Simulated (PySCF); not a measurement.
EPR parameters of C4H5O2

C4H5O2 (doublet state).
Numbering: `[O:1]=[C:2]1[CH:3][CH2:4][O:5][CH2:6]1` (hydrogens: H7 on C3; H8, H9 on C4; H10, H11 on C6)

The calculation used UKS B3LYP, IGLO-III on C O, pcH-1 on H, non-relativistic, mean-field spin-orbit, GIAO in PySCF 2.14.0. Isolated species at its PBE0-D3(BJ)/def2-SVP geometry, gas phase. The SCF solution wasn't tested for stability.

| Quantity | Value |
| --- | --- |
| g1, g2, g3 | 2.00214, 2.00406, 2.00844 |
| g_iso | 2.00488 |
| Form of g | rhombic: the two nearest values differ by 30 % of g3 − g1 |
| ⟨S²⟩ | 0.7615 (exact 0.7500) |

Hyperfine couplings atom by atom, in 10⁻⁴ cm⁻¹; T1 to T3 are the principal values of the dipolar part; ρ(0) is the spin density at the nucleus (1 × 10⁻⁴ cm⁻¹ = 2.998 MHz):

```json
{"atom": "O1", "isotope": "17O", "a_iso": "-6.0", "T1": "-27.9", "T2": "13.9", "T3": "14.0", "Mulliken spin population": "0.28", "ρ(0) (bohr⁻³)": "0.0299"}
{"atom": "C2", "isotope": "13C", "a_iso": "-11.8", "T1": "-3.4", "T2": "0.4", "T3": "3.0", "Mulliken spin population": "-0.09", "ρ(0) (bohr⁻³)": "-0.0315"}
{"atom": "C3", "isotope": "13C", "a_iso": "20.4", "T1": "-20.6", "T2": "-20.5", "T3": "41.1", "Mulliken spin population": "0.80", "ρ(0) (bohr⁻³)": "0.0543"}
{"atom": "C4", "isotope": "13C", "a_iso": "-10.0", "T1": "-0.9", "T2": "0.2", "T3": "0.7", "Mulliken spin population": "-0.07", "ρ(0) (bohr⁻³)": "-0.0267"}
{"atom": "O5", "isotope": "17O", "a_iso": "0.4", "T1": "-0.3", "T2": "0.1", "T3": "0.3", "Mulliken spin population": "0.00", "ρ(0) (bohr⁻³)": "-0.0019"}
{"atom": "C6", "isotope": "13C", "a_iso": "-1.7", "T1": "-0.3", "T2": "-0.2", "T3": "0.5", "Mulliken spin population": "0.00", "ρ(0) (bohr⁻³)": "-0.0046"}
{"atom": "H7", "isotope": "1H", "a_iso": "-16.8", "T1": "-9.4", "T2": "-0.8", "T3": "10.2", "Mulliken spin population": "-0.04", "ρ(0) (bohr⁻³)": "-0.0113"}
{"atom": "H8", "isotope": "1H", "a_iso": "41.8", "T1": "-1.5", "T2": "-0.9", "T3": "2.4", "Mulliken spin population": "0.05", "ρ(0) (bohr⁻³)": "0.0280"}
{"atom": "H9", "isotope": "1H", "a_iso": "43.9", "T1": "-1.5", "T2": "-0.9", "T3": "2.4", "Mulliken spin population": "0.05", "ρ(0) (bohr⁻³)": "0.0294"}
{"atom": "H10", "isotope": "1H", "a_iso": "3.8", "T1": "-0.7", "T2": "-0.4", "T3": "1.2", "Mulliken spin population": "0.01", "ρ(0) (bohr⁻³)": "0.0025"}
{"atom": "H11", "isotope": "1H", "a_iso": "3.7", "T1": "-0.8", "T2": "-0.4", "T3": "1.2", "Mulliken spin population": "0.01", "ρ(0) (bohr⁻³)": "0.0025"}
```

The largest Mulliken spin populations are on C3 (+0.80), O1 (+0.28), C2 (-0.09) and C4 (-0.07). The positive populations add up to 1.21 and the negative ones to -0.21, together 2S = 1. The angles at C3 add up to 360.0°, so it is planar; its axial dipolar tensor and the negative coupling of its proton fit spin in a p orbital normal to that plane.

Axes: g2 points within 1° of the C3–H7 bond.

Under fast tumbling the dipolar parts average out, and these isotropic splittings remain: 2 × 1H (H8/H9, I = 1/2, 3 lines) with 4.57 mT, 1 × 1H (H7, I = 1/2, 2 lines) with 1.80 mT and 2 × 1H (H10/H11, I = 1/2, 3 lines) with 0.40 mT.

Class means assume fast exchange of nuclei equivalent by connectivity; if that motion is slow, each nucleus keeps its own coupling.

The 13C coupling of C3 (61.0 MHz) shows only in satellite lines or after enrichment, since that isotope makes up about 1.07 % of natural carbon.

The 17O coupling of O1 (-18.1 MHz) shows only in satellite lines or after enrichment, since that isotope makes up about 0.038 % of natural oxygen.

Run time: the PySCF run behind this (11 atoms in its input) needed 28 s of wall time on one thread (processor not recorded).
